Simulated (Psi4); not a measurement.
**UHF/aug-cc-pVDZ run of CH3BCl (SMILES C[B]Cl)**

What is the vertical doublet–quartet gap of CH3BCl at UHF/aug-cc-pVDZ? 

The calculation is run with Psi4 1.11.

2 further runs of the same task are left out: 2 that didn't finish.

### 1 Starting point

CH3BCl: 6 atoms, total charge 0, spin state doublet. As SMILES, `C[B]Cl`. The coordinates come from a PBE0-D4/def2-TZVP relaxation.

Bond lengths: C1–B2 1.544 Å, B2–Cl3 1.727 Å, C1–H4 1.099 Å, C1–H5 1.095 Å, C1–H6 1.091 Å. Angles: C1–B2–Cl3 126.1°, B2–C1–H4 106.5°, B2–C1–H5 113.2°, B2–C1–H6 113.0°, H4–C1–H5 107.2°, H4–C1–H6 106.6°, H5–C1–H6 109.9°.

### 2 Energy and forces at UHF/aug-cc-pVDZ

Contents of ch3bcl.xyz:

```xyz
6
CH3BCl
C     -0.289900     0.325200    -0.312400
B      0.195300    -1.059500     0.167700
Cl     1.467800    -1.355700     1.297800
H     -1.073500     0.641700     0.390700
H      0.494200     1.088800    -0.289700
H     -0.752000     0.295400    -1.300400
```

Contents of run.py:

```python
import psi4

psi4.set_memory(2200000000)
psi4.set_num_threads(1)
psi4.core.set_output_file('run.log', False)

with open('ch3bcl.xyz') as f:
    atoms = ''.join(f.readlines()[2:])
geom = psi4.geometry('0 2\n' + atoms + 'symmetry c1')

options = {'basis': 'aug-cc-pVDZ', 'reference': 'uhf', 'puream': True, 'e_convergence': 1e-09, 'd_convergence': 1e-08, 'scf_type': 'pk', 'maxiter': 100}
psi4.set_options(options)

E = psi4.gradient("scf")
print('gradient / Eh bohr^-1')
print(E.np.round(6))
```

The run is started by

```sh
$ python run.py
```

run.log (excerpt; [...] marks lines left out):

```text
[...]
  Running in c1 symmetry.
[...]
  Nuclear repulsion =   76.029351716677795
[...]
  Multiplicity = 2
[...]
  Nalpha       = 16
  Nbeta        = 15
[...]
    Number of basis functions: 100
[...]
   @UHF iter   1:  -523.69367540340045   -5.36833e-01   4.03184e-03 ADIIS/DIIS
[...]
   @UHF iter  15:  -523.79764878670017   -1.22782e-11   6.53770e-09 DIIS
[...]
   @S^2 Observed:                7.543010133E-01
[...]
    Orbital Energies [Eh]
    ---------------------
    Alpha Occupied:
       1A   -104.839827     2A    -11.226467     3A    -10.568538
       4A     -8.036244     5A     -8.033385     6A     -8.032973
       7A     -7.680125     8A     -1.126995     9A     -0.974276
      10A     -0.663179    11A     -0.588151    12A     -0.571213
      13A     -0.544663    14A     -0.487284    15A     -0.484071
      16A     -0.332751
    Alpha Virtual:
      17A      0.036053    18A      0.048082    19A      0.051587
      20A      0.055215    21A      0.069300    22A      0.080173
      23A      0.099029    24A      0.101269    25A      0.141978
[...]
  @UHF Final Energy:  -523.79764878670017
   => Energetics <=
    Nuclear Repulsion Energy =             76.0293517166777946
    One-Electron Energy =                -871.7417343404663370
    Two-Electron Energy =                 271.9147338370884199
    Total Energy =                       -523.7976487867001651
  UHF NO Occupations:
  HONO-2 :   14  A 1.9996467
  HONO-1 :   15  A 1.9987229
[...]
 Multipole Moments:
 ------------------------------------------------------------------------------------
     Multipole            Electronic (a.u.)      Nuclear  (a.u.)        Total (a.u.)
 ------------------------------------------------------------------------------------
 L = 1.  Multiply by 2.5417464519 to convert [e a0] to [Debye]
 Dipole X            :          3.2499544           -3.5303973           -0.2804429
 Dipole Y            :         -4.5204881            4.9722252            0.4517371
 Dipole Z            :          2.8807940           -3.1260542           -0.2452602
 Magnitude           :                                                    0.5855486
[...]
  -Total Gradient:
     Atom            X                  Y                   Z
    ------   -----------------  -----------------  -----------------
       1        0.003499093041    -0.010433860949     0.002077643859
       2        0.009168571080     0.006259806222     0.008394531635
       3       -0.012007865431     0.002463371566    -0.010716944024
       4       -0.000910132153     0.000176418267     0.000622923528
       5        0.001256082793     0.001339548678     0.000422465003
       6       -0.001005749334     0.000194716214    -0.000800620004
[...]
```

The script printed:

```text
gradient / Eh bohr^-1
[[ 0.003499 -0.010434  0.002078]
 [ 0.009169  0.00626   0.008395]
 [-0.012008  0.002463 -0.010717]
 [-0.00091   0.000176  0.000623]
 [ 0.001256  0.00134   0.000422]
 [-0.001006  0.000195 -0.000801]]
```

Run time: 19 s. Hardware: 1 thread of AMD EPYC 7R43 (Zen 3), shared host; peak memory 0.46 GiB.

### 3 The quartet: a single-point energy at UHF/aug-cc-pVDZ

Contents of calc.inp:

```
memory 2.2 GB

molecule m {
  0 4
  C     -0.54783160     0.61453894    -0.59035044
  B      0.36906351    -2.00216483     0.31690707
  Cl     2.77374001    -2.56190171     2.45248656
  H     -2.02862099     1.21263725     0.73831600
  H      0.93390265     2.05753380    -0.54745366
  H     -1.42107405     0.55822510    -2.45739985
  units bohr
  symmetry c1
  no_reorient
  no_com
}

set reference uhf
set puream true
set e_convergence 1e-09
set d_convergence 1e-08
set scf_type pk
set maxiter 100

e = energy("scf/aug-cc-pVDZ")
print_variables()
```

The run is started by

```sh
$ psi4 -i calc.inp -o calc.out -n 1
```

calc.out (excerpt; [...] marks lines left out):

```text
[...]
  Running in c1 symmetry.
[...]
  Nuclear repulsion =   76.029351733043185
[...]
  Multiplicity = 4
[...]
  Nalpha       = 17
  Nbeta        = 14
[...]
    Number of basis functions: 100
[...]
   @UHF iter   1:  -523.40935159708010   -2.52509e-01   4.81387e-03 DIIS/ADIIS
[...]
   @UHF iter  29:  -523.57829620275140   -4.20641e-12   2.94153e-09 DIIS
[...]
   @S^2 Observed:                3.764296047E+00
[...]
    Orbital Energies [Eh]
    ---------------------
    Alpha Occupied:
       1A   -104.981764     2A    -11.196379     3A    -10.706404
       4A     -8.191712     5A     -8.167723     6A     -8.166523
       7A     -7.583130     8A     -1.263214     9A     -0.941599
      10A     -0.732430    11A     -0.676786    12A     -0.613861
      13A     -0.551399    14A     -0.537445    15A     -0.515361
      16A     -0.317098    17A     -0.230779
    Alpha Virtual:
      18A      0.035255    19A      0.049821    20A      0.052820
      21A      0.057462    22A      0.079437    23A      0.089411
      24A      0.104886    25A      0.129911    26A      0.149012
[...]
  @UHF Final Energy:  -523.57829620275140
   => Energetics <=
    Nuclear Repulsion Energy =             76.0293517330431854
    One-Electron Energy =                -870.1637908613665786
    Two-Electron Energy =                 270.5561429255720327
    Total Energy =                       -523.5782962027512895
  UHF NO Occupations:
  HONO-2 :   15  A 1.0000000
  HONO-1 :   16  A 1.0000000
[...]
 Multipole Moments:
 ------------------------------------------------------------------------------------
     Multipole            Electronic (a.u.)      Nuclear  (a.u.)        Total (a.u.)
 ------------------------------------------------------------------------------------
 L = 1.  Multiply by 2.5417464519 to convert [e a0] to [Debye]
 Dipole X            :        -42.3038674           43.1961157            0.8922483
 Dipole Y            :         46.0699196          -46.0475234            0.0223961
 Dipole Z            :        -36.6351171           37.4681667            0.8330497
 Magnitude           :                                                    1.2208933
[...]
```

It took 9.9 s on 1 thread of AMD EPYC 7R43 (Zen 3), shared host; peak memory 0.47 GiB.

### 4 Results

At UHF/aug-cc-pVDZ:

| quantity | value |
| --- | --- |
| doublet: total energy | -523.79765 Eh |
| doublet: dipole moment | 1.49 D |
| doublet: HOMO energy (highest over α and β) | -9.05 eV |
| doublet: LUMO energy (lowest over α and β) | 0.81 eV |
| doublet: ⟨S²⟩ | 0.754 |
| doublet: largest force on an atom | 0.837 eV/Å |
| quartet: total energy | -523.57830 Eh |
| quartet: dipole moment | 3.10 D |
| quartet: HOMO energy (highest over α and β) | -6.28 eV |
| quartet: LUMO energy (lowest over α and β) | -3.19 eV |
| quartet: ⟨S²⟩ | 3.764 |
| vertical energy of the quartet above the doublet | 5.969 eV |

At this shape the quartet lies 5.97 eV (576 kJ/mol) above the doublet. The largest force (doublet) is 0.84 eV/Å: the shape isn't a stationary point for this species at this level.
